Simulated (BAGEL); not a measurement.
# C3H8S (2-propanethiol) at 3 levels

Wanted: a comparison of 3 runs (HF/3-21G, HF/aug-cc-pVTZ, PBE0/def2-SVP) of C3H8S (2-propanethiol). 

The results are computed with BAGEL 1.2.2.

3 further runs of the same task are left out: 2 that didn't finish, 1 set aside as unsound or not needed.

## Step 1: Starting point

C3H8S has 12 atoms, charge 0, and is taken as a singlet. As SMILES, `CC(C)S`. Geometry: relaxed at PBE0-D4/def2-TZVP. This is one conformer, not always the lowest.

Bond lengths: C1–C2 1.518 Å, C2–C3 1.518 Å, C2–S4 1.822 Å, C1–H5 1.090 Å, C1–H6 1.094 Å, C1–H7 1.094 Å, C2–H8 1.095 Å, C3–H9 1.095 Å, C3–H10 1.094 Å, C3–H11 1.090 Å, S4–H12 1.344 Å. Some angles: C1–C2–C3 112.3°, C1–C2–S4 111.9°, C3–C2–S4 111.9°, C1–C2–H8 109.0°, C3–C2–H8 109.0°, S4–C2–H8 102.2°, C2–C1–H5 111.4°, C2–C1–H6 110.6°, C2–C1–H7 110.4°, C2–C3–H9 110.4°.

## Step 2: The energy at HF/3-21G (run 1)

File input.json:

```json
{ "bagel": [

{
  "title": "molecule",
  "basis": "3-21g",
  "df_basis": "qzvpp-jkfit",
  "geometry": [
    { "atom": "C", "xyz": [ -1.35720130,  1.70698961, -1.21981821 ] },
    { "atom": "C", "xyz": [  0.43312523, -0.49435235, -0.80143285 ] },
    { "atom": "C", "xyz": [  1.88859229, -0.26286090,  1.65880159 ] },
    { "atom": "S", "xyz": [ -1.17862218, -3.52622895, -1.05881355 ] },
    { "atom": "H", "xyz": [ -2.35497670,  1.53200097, -3.01411317 ] },
    { "atom": "H", "xyz": [ -2.76674802,  1.79316112,  0.28931707 ] },
    { "atom": "H", "xyz": [ -0.31728502,  3.49467052, -1.21377109 ] },
    { "atom": "H", "xyz": [  1.77615358, -0.57920106, -2.37406293 ] },
    { "atom": "H", "xyz": [  2.96535823,  1.50271021,  1.69754098 ] },
    { "atom": "H", "xyz": [  0.59375195, -0.24623131,  3.26960414 ] },
    { "atom": "H", "xyz": [  3.19552688, -1.83624688,  1.90824544 ] },
    { "atom": "H", "xyz": [ -2.73197706, -3.18891284,  0.92256429 ] }
  ]
},
{ "title": "hf", "df": "false" },
{ "title": "print", "file": "orbitals.molden", "orbitals": "true" }

]}
```

Launch:

```bash
BAGEL_NUM_THREADS=1 BAGEL input.json > input.out
```

The program printed:

```text
* using 1 threads per process

  ===============================================================
  ===============================================================

  *** Geometry ***

  { "atom" : "C", "xyz" : [     -1.357201,      1.706990,     -1.219818 ] },
  { "atom" : "C", "xyz" : [      0.433125,     -0.494352,     -0.801433 ] },
  { "atom" : "C", "xyz" : [      1.888592,     -0.262861,      1.658802 ] },
  { "atom" : "S", "xyz" : [     -1.178622,     -3.526229,     -1.058814 ] },
  { "atom" : "H", "xyz" : [     -2.354977,      1.532001,     -3.014113 ] },
  { "atom" : "H", "xyz" : [     -2.766748,      1.793161,      0.289317 ] },
  { "atom" : "H", "xyz" : [     -0.317285,      3.494671,     -1.213771 ] },
  { "atom" : "H", "xyz" : [      1.776154,     -0.579201,     -2.374063 ] },
  { "atom" : "H", "xyz" : [      2.965358,      1.502710,      1.697541 ] },
  { "atom" : "H", "xyz" : [      0.593752,     -0.246231,      3.269604 ] },
  { "atom" : "H", "xyz" : [      3.195527,     -1.836247,      1.908245 ] },
  { "atom" : "H", "xyz" : [     -2.731977,     -3.188913,      0.922564 ] },

  Number of auxiliary basis functions:      497

  Since a DF basis is specified, we compute 2- and 3-index integrals:
    o Being stored without compression. Storage requirement is 0.012 GB

  Number of basis functions:       56
  Number of electrons      :       42

    * METHOD: MOLECULE                             0.27

  *** RHF ***

  === Nuclear Repulsion ===
   170.6345598382

      * DIIS with orbital gradients will be used.

  === RHF iteration (3-21g) ===
      0       -502.91238485          0.04224403           0.20
      1       -512.30113747          0.04300984           0.20
      2       -513.05820403          0.01461270           0.20
      3       -513.16150864          0.00347020           0.19
      4       -513.16706553          0.00087661           0.19
      5       -513.16771616          0.00017048           0.19
      6       -513.16773955          0.00005475           0.19
      7       -513.16774108          0.00001459           0.18
      8       -513.16774127          0.00000312           0.19
      9       -513.16774128          0.00000084           0.18
     10       -513.16774128          0.00000027           0.19
     11       -513.16774128          0.00000008           0.17
     12       -513.16774128          0.00000002           0.16
     13       -513.16774128          0.00000001           0.16
    * SCF iteration converged.

    * Permanent dipole moment:
           (   -0.116078,    -0.760685,    -0.389460) a.u.

    * METHOD: HF                                   2.74

    * METHOD: PRINT                                0.01

  ===============================================================
```

Run time: 3.3 s. Hardware: 1 thread of Intel Xeon Platinum 8259CL at 2.50GHz (Skylake/Cascade Lake), shared host.

## Step 3: A single-point energy at HF/aug-cc-pVTZ (density fitting with cc-pvtz-jkfit) (run 2)

File hf.json:

```json
{ "bagel": [

{
  "title": "molecule",
  "basis": "aug-cc-pvtz.json",
  "df_basis": "cc-pvtz-jkfit",
  "geometry": [
    { "atom": "C", "xyz": [    -1.35720130,     1.70698961,    -1.21981821 ] },
    { "atom": "C", "xyz": [     0.43312523,    -0.49435235,    -0.80143285 ] },
    { "atom": "C", "xyz": [     1.88859229,    -0.26286090,     1.65880159 ] },
    { "atom": "S", "xyz": [    -1.17862218,    -3.52622895,    -1.05881355 ] },
    { "atom": "H", "xyz": [    -2.35497670,     1.53200097,    -3.01411317 ] },
    { "atom": "H", "xyz": [    -2.76674802,     1.79316112,     0.28931707 ] },
    { "atom": "H", "xyz": [    -0.31728502,     3.49467052,    -1.21377109 ] },
    { "atom": "H", "xyz": [     1.77615358,    -0.57920106,    -2.37406293 ] },
    { "atom": "H", "xyz": [     2.96535823,     1.50271021,     1.69754098 ] },
    { "atom": "H", "xyz": [     0.59375195,    -0.24623131,     3.26960414 ] },
    { "atom": "H", "xyz": [     3.19552688,    -1.83624688,     1.90824544 ] },
    { "atom": "H", "xyz": [    -2.73197706,    -3.18891284,     0.92256429 ] }
  ]
},

{ "title": "hf" },

{ "title": "print", "file": "orbitals.molden", "orbitals": true }

]}
```

The basis set aug-cc-pVTZ is read from a file made from the Basis Set Exchange's data (not shown).

Launch:

```bash
BAGEL_NUM_THREADS=1 BAGEL hf.json > hf.out
```

The program printed:

```text
* using 1 threads per process

  ===============================================================
  ===============================================================

  *** Geometry ***

  { "atom" : "C", "xyz" : [     -1.357201,      1.706990,     -1.219818 ] },
  { "atom" : "C", "xyz" : [      0.433125,     -0.494352,     -0.801433 ] },
  { "atom" : "C", "xyz" : [      1.888592,     -0.262861,      1.658802 ] },
  { "atom" : "S", "xyz" : [     -1.178622,     -3.526229,     -1.058814 ] },
  { "atom" : "H", "xyz" : [     -2.354977,      1.532001,     -3.014113 ] },
  { "atom" : "H", "xyz" : [     -2.766748,      1.793161,      0.289317 ] },
  { "atom" : "H", "xyz" : [     -0.317285,      3.494671,     -1.213771 ] },
  { "atom" : "H", "xyz" : [      1.776154,     -0.579201,     -2.374063 ] },
  { "atom" : "H", "xyz" : [      2.965358,      1.502710,      1.697541 ] },
  { "atom" : "H", "xyz" : [      0.593752,     -0.246231,      3.269604 ] },
  { "atom" : "H", "xyz" : [      3.195527,     -1.836247,      1.908245 ] },
  { "atom" : "H", "xyz" : [     -2.731977,     -3.188913,      0.922564 ] },

  Number of auxiliary basis functions:      598

  Since a DF basis is specified, we compute 2- and 3-index integrals:
    o Being stored without compression. Storage requirement is 0.662 GB

  Number of basis functions:      372
  Number of electrons      :       42

    * METHOD: MOLECULE                             2.43

  *** RHF ***

  === Nuclear Repulsion ===
   170.6345598382

      * DIIS with orbital gradients will be used.

  === RHF iteration (aug-cc-pvtz.json) ===
      0       -515.54727072          0.01316747           0.86
      1       -515.77949733          0.00764755           0.95
      2       -515.85089166          0.00127894           0.90
      3       -515.85430543          0.00042309           0.91
      4       -515.85467298          0.00008136           0.91
      5       -515.85469471          0.00002059           0.90
      6       -515.85469605          0.00000748           0.90
      7       -515.85469625          0.00000199           0.90
      8       -515.85469627          0.00000051           0.95
      9       -515.85469627          0.00000022           0.90
     10       -515.85469627          0.00000006           0.89
     11       -515.85469627          0.00000002           0.88
     12       -515.85469627          0.00000001           0.89
    * SCF iteration converged.

    * Permanent dipole moment:
           (   -0.154104,    -0.644590,    -0.267198) a.u.

    * METHOD: HF                                  13.40

    * METHOD: PRINT                                0.25

  ===============================================================
```

Wall time 17 s (1 thread of Intel Xeon Platinum 8259CL at 2.50GHz (Skylake/Cascade Lake), shared host); peak memory 0.96 GiB.

## Step 4: Energy and gradient at PBE0/def2-SVP (density fitting with qzvpp-jkfit) (run 3)

File dft.json:

```json
{ "bagel" : [

{
  "title" : "molecule",
  "basis" : "svp",
  "df_basis" : "qzvpp-jkfit",
  "angstrom" : true,
  "geometry" : [
    { "atom" : "C", "xyz" : [   -0.718200,    0.903300,   -0.645500 ] },
    { "atom" : "C", "xyz" : [    0.229200,   -0.261600,   -0.424100 ] },
    { "atom" : "C", "xyz" : [    0.999400,   -0.139100,    0.877800 ] },
    { "atom" : "S", "xyz" : [   -0.623700,   -1.866000,   -0.560300 ] },
    { "atom" : "H", "xyz" : [   -1.246200,    0.810700,   -1.595000 ] },
    { "atom" : "H", "xyz" : [   -1.464100,    0.948900,    0.153100 ] },
    { "atom" : "H", "xyz" : [   -0.167900,    1.849300,   -0.642300 ] },
    { "atom" : "H", "xyz" : [    0.939900,   -0.306500,   -1.256300 ] },
    { "atom" : "H", "xyz" : [    1.569200,    0.795200,    0.898300 ] },
    { "atom" : "H", "xyz" : [    0.314200,   -0.130300,    1.730200 ] },
    { "atom" : "H", "xyz" : [    1.691000,   -0.971700,    1.009800 ] },
    { "atom" : "H", "xyz" : [   -1.445700,   -1.687500,    0.488200 ] }
  ]
},
{
  "title" : "force",
  "method" : [
    { "title" : "ks", "xc_func" : "pbe0" }
  ]
}

]}
```

Launch:

```bash
BAGEL_NUM_THREADS=1 BAGEL dft.json > dft.out
```

The program printed:

```text
* using 1 threads per process

  ===============================================================
  ===============================================================

  *** Geometry ***

  { "atom" : "C", "xyz" : [     -1.357201,      1.706990,     -1.219818 ] },
  { "atom" : "C", "xyz" : [      0.433125,     -0.494352,     -0.801433 ] },
  { "atom" : "C", "xyz" : [      1.888592,     -0.262861,      1.658802 ] },
[... 8 lines of this table left out ...]
  { "atom" : "H", "xyz" : [     -2.731977,     -3.188913,      0.922564 ] },

  Number of auxiliary basis functions:      497

  Since a DF basis is specified, we compute 2- and 3-index integrals:
    o Being stored without compression. Storage requirement is 0.040 GB

  Number of basis functions:      100
  Number of electrons      :       42

    * METHOD: MOLECULE                             0.43

  The gradients will be computed analytically.

  *** Kohn-Sham DFT ***

    * Removing 23953 points whose weight is below 1.00e-10
    * Grid points: 154919

  === Nuclear Repulsion ===
   170.6345597755

       - DIIS with orbital gradients will be used.

  === KS iteration (pbe0 / svp) ===
      0       -469.41169641          0.10267526           0.84
      1       -380.15501204          0.17808904           0.72
      2       -436.98975083          0.10226582           0.79
[... 18 lines of this table left out ...]
     21       -516.83039451          0.00000001           0.71
    * SCF iteration converged.

    * Permanent dipole moment:
           (   -0.086692,    -0.567666,    -0.290621) a.u.

  * Nuclear energy gradient

    o Atom   0
        x         -0.0030723679
        y          0.0027884247
        z         -0.0001328616
    o Atom   1
        x          0.0023933615
        y         -0.0019069285
        z         -0.0038932915
    o Atom   2
        x          0.0013662880
        y         -0.0000390338
        z          0.0038450737
    o Atom   3
        x         -0.0008095104
        y          0.0047491342
        z          0.0041421506
    o Atom   4
        x          0.0029554592
        y          0.0003754179
        z          0.0051618782
    o Atom   5
        x          0.0040176113
        y         -0.0005139807
        z         -0.0040643675
    o Atom   6
        x         -0.0023768956
        y         -0.0049452675
        z          0.0000857945
    o Atom   7
        x         -0.0035648983
        y          0.0002643938
        z          0.0041895546
    o Atom   8
        x         -0.0029869143
        y         -0.0044891700
        z         -0.0004870150
    o Atom   9
        x          0.0033551324
        y         -0.0001007527
        z         -0.0046703587
    o Atom  10
        x         -0.0038124547
        y          0.0044820837
        z         -0.0008541258
    o Atom  11
        x          0.0025238805
        y         -0.0006852585
        z         -0.0033130003
  * Gradient computed with                             15.36

    * METHOD: FORCE                               33.63

  ===============================================================
```

It took 35 s on 1 thread of Intel Xeon Platinum 8259CL at 2.50GHz (Skylake/Cascade Lake), shared host; peak memory 1.7 GiB.

## Step 5: All runs side by side

```csv
run,level,integral approximation,task,energy (Eh),dipole moment (D),HOMO energy (eV),LUMO energy (eV),wall time
1,HF/3-21G,none,energy,-513.167741,2.19,-9.71,5.22,3.3 s
2,HF/aug-cc-pVTZ (density fitting with cc-pvtz-jkfit),cc-pvtz-jkfit,energy,-515.854696,1.82,-9.63,0.81,17 s
3,PBE0/def2-SVP (density fitting with qzvpp-jkfit),qzvpp-jkfit,gradient,-516.830395,1.64,–,–,35 s
```

## Step 6: Results

```
                       quantity          value
            run 3: total energy  -516.83039 Eh
           run 3: dipole moment         1.64 D
run 3: largest force on an atom     0.327 eV/Å
```

**Reading.** The dipole moment (its size) runs from 1.64 D (PBE0/def2-SVP) to 2.19 D (HF/3-21G). The two ends differ in method and basis. All runs together took 55 s, the longest 35 s.
